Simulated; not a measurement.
# BNH6 (SMILES [BH3-][NH3+]): revPBE/STO-3G

What is the energy change on altering one bond length of BNH6 at revPBE/STO-3G? 

The results are computed with an electronic-structure code.

48 further runs of the same task are left out: 2 that didn't finish, 46 set aside as unsound or not needed.

## 1. The system as given

BNH6: 8 atoms, total charge 0, spin state singlet. SMILES: `[BH3-][NH3+]`. The shape is that of a PBE0-D4/def2-TZVP optimisation.

Bond lengths: B1–N2 1.639 Å, B1–H3 1.212 Å, B1–H4 1.212 Å, B1–H5 1.212 Å, N2–H6 1.015 Å, N2–H7 1.015 Å, N2–H8 1.015 Å. Some angles: B1–N2–H6 110.9°, B1–N2–H7 110.9°, B1–N2–H8 110.9°, N2–B1–H3 105.3°, N2–B1–H4 105.3°, N2–B1–H5 105.3°, H6–N2–H7 108.0°, H6–N2–H8 108.0°, H7–N2–H8 108.0°, H3–B1–H4 113.3°.

## 2. A single-point energy at revPBE/STO-3G

Contents of input.yaml:

```yaml
crystal:
  periodic: [false, false, false]
  atoms:
    - symbol: B
      position_ang: [-0.191300, 0.250800, -0.775400]
    - symbol: "N"
      position_ang: [0.206500, -0.255100, 0.731700]
    - symbol: H
      position_ang: [-0.078200, -0.728400, -1.481000]
    - symbol: H
      position_ang: [-1.332600, 0.649700, -0.687200]
    - symbol: H
      position_ang: [0.604400, 1.126600, -1.038400]
    - symbol: H
      position_ang: [0.140800, 0.507000, 1.398700]
    - symbol: H
      position_ang: [1.156600, -0.611300, 0.755300]
    - symbol: H
      position_ang: [-0.414000, -0.996500, 1.040500]
basis:
  gaussian: {orbitals: STO-3G}
magnetization: {spin_polarized: false}
hamiltonian: {xc: {name: revPBE}}
accuracy: high
```

The run is started by

```console
$ dft run input.yaml --threads 1 --pin off --max-ram 2610MiB --events-out events.jsonl --progress --plain --runs-dir runs
```

The log of the run:

```text
Warning: RAYON_NUM_THREADS=1 ignored (pool sized by the plan → 1); use --threads N
Functional definition: revPBE
  name "revPBE"
  parameter kappa = 1.245
  parameter beta = 0.06672455060314922
  exchange = pbe_x(kappa = kappa, mu = beta*pi^2/3)
  correlation = pbe_c(beta = beta)
276 factors; integrals over basis functions are off by at most 8.0e-9 eV
mean field evaluation 1: about -2234.7054 eV, gradient 1.0e1 eV
mean field evaluation 2: about -2235.0287 eV, gradient 7.0e0 eV
mean field evaluation 4: about -2235.1714 eV, gradient 9.6e-2 eV
mean field evaluation 8: about -2235.1001 eV, gradient 1.6e-2 eV
mean field evaluation 16: about -2235.1001 eV, gradient 2.9e-8 eV
mean field -2235.10009094 eV, -82.1384133368 hartree, gradient 2.9e-8 eV, S^2 0.000000; 0 other end points of the search recorded, 0 dependent functions left out
reference -2235.10009346 eV, -82.1384134294 hartree; 9, 9 occupied and 7, 7 virtual orbitals, 276 factors
Total energy: -2235.10009346 eV, -82.1384134294 hartree
```

Run time: 1.1 s. Hardware: 1 thread of Arm Neoverse V1, shared host; peak memory 0.095 GiB.

## 3. The distorted shape, same level

Contents of input.yaml:

```yaml
crystal:
  periodic: [false, false, false]
  atoms:
    - symbol: B
      position_ang: [-0.390225, 0.031850, -0.709650]
    - symbol: "N"
      position_ang: [0.007575, -0.474050, 0.797450]
    - symbol: H
      position_ang: [-0.277125, -0.947350, -1.415250]
    - symbol: H
      position_ang: [-1.531525, 0.430750, -0.621450]
    - symbol: H
      position_ang: [0.604400, 1.126600, -1.038400]
    - symbol: H
      position_ang: [-0.058125, 0.288050, 1.464450]
    - symbol: H
      position_ang: [0.957675, -0.830250, 0.821050]
    - symbol: H
      position_ang: [-0.612925, -1.215450, 1.106250]
basis:
  gaussian:
    orbitals: STO-3G
hamiltonian:
  xc: {name: revPBE}
accuracy: high
```

The run is started by

```console
$ dft run input.yaml --threads 1 --pin off --max-ram 2610MiB --events-out events.jsonl --progress --plain --runs-dir runs
```

The log of the run, cut to the lines that bear on the results:

```text
Warning: RAYON_NUM_THREADS=1 ignored (pool sized by the plan → 1); use --threads N
[... 6 set-up lines as earlier in the session ...]
276 factors; integrals over basis functions are off by at most 1.3e-8 eV
mean field evaluation 1: about -2233.7380 eV, gradient 1.0e1 eV
mean field evaluation 2: about -2234.0423 eV, gradient 7.4e0 eV
mean field evaluation 4: about -2234.2095 eV, gradient 6.4e-2 eV
mean field evaluation 8: about -2234.1205 eV, gradient 3.9e-2 eV
mean field evaluation 16: about -2234.1205 eV, gradient 1.2e-8 eV
mean field -2234.12051653 eV, -82.1024146412 hartree, gradient 2.0e-8 eV, S^2 0.000000; 0 other end points of the search recorded, 0 dependent functions left out
reference -2234.12051909 eV, -82.1024147353 hartree; 9, 9 occupied and 7, 7 virtual orbitals, 276 factors
Total energy: -2234.12051909 eV, -82.1024147353 hartree
```

Wall time 1.2 s (1 thread of Arm Neoverse V1, shared host); peak memory 0.095 GiB.

## 4. Summary of results

At revPBE/STO-3G:

| quantity | value |
| --- | --- |
| first shape: total energy | -82.13841 Eh |
| distorted shape: total energy | -82.10241 Eh |
| energy change with the B1–H5 bond stretched from 1.212 to 1.515 Å | 0.980 eV |

What this shows: With the B1–H5 bond stretched from 1.212 to 1.515 Å the energy rises by 0.98 eV (94.5 kJ/mol). The first shape isn't relaxed at this level, so the change isn't measured from a minimum. The minimal basis adds a large error of its own.
